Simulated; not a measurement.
## Energy profile

The step: C₂H₅N (CC=N) + H₂O → C₂H₅N (C=CN) + H₂O; bonds formed: H1–O7, N5–H6; bonds broken: H1–C2, H6–O7 (atoms numbered as in the saddle structure below).

```xyz
11
angstrom
H -0.2017 0.3049 0.8957
C 0.1393 1.1987 -0.3190
C 0.6075 -0.0175 -0.8022
H 1.6878 -0.1851 -0.7406
N -0.1170 -1.1156 -1.0115
H -0.3692 -1.1840 0.3971
O -0.6200 -0.6846 1.4004
H 0.8360 2.0146 -0.1630
H -0.8940 1.4828 -0.5148
H -1.0833 -0.8379 -1.2038
H 0.0146 -0.9762 2.0617
```

Electronic energies by CCSD(T) at an estimated basis limit (MP2 extrapolated from triple and quadruple zeta, plus CCSD(T) − MP2 in triple zeta), on PBE0-D4/def2-TZVP structures; C2H7NO, singlet; no counterpoise correction. Program: an electronic-structure code. Basis: def2-TZVPP and def2-QZVPP. Cores are frozen in the correlated methods. Extrapolation: Hartree–Fock as exp(−7.88 √X), correlation as X^−2.97.

(1) Give the profile in kJ/mol, counted from the separated reactants. (Judge from chemistry; the value comes from the calculation.)

The T1 diagnostic stays at or below 0.015.

## Answers

(1) The calculation gives:
```json
{"point": "separated: C2H5N (linked as [CH3][CH][NH]; H1, C2, C3, H4, N5, H8, H9, H10; singlet) + H2O (H6, O7, H11; singlet)", "kJ/mol": "0.0"}
{"point": "start structure", "kJ/mol": "-29.5"}
{"point": "saddle", "kJ/mol": "221.4"}
{"point": "end structure", "kJ/mol": "-10.3"}
{"point": "separated: H2O (H1, O7, H11; singlet) + C2H5N (linked as [CH2][CH][NH2]; C2, C3, H4, N5, H6, H8, H9, H10; singlet)", "kJ/mol": "9.6"}
```

For scale, one of the runs: CCSD(T)/def2-TZVPP, 222 basis functions (an equivalent command: `dft run in.yaml --threads 4`). The run took 90 s on 4 CPU threads (shared host), with 3.8 GiB of host memory at its peak.
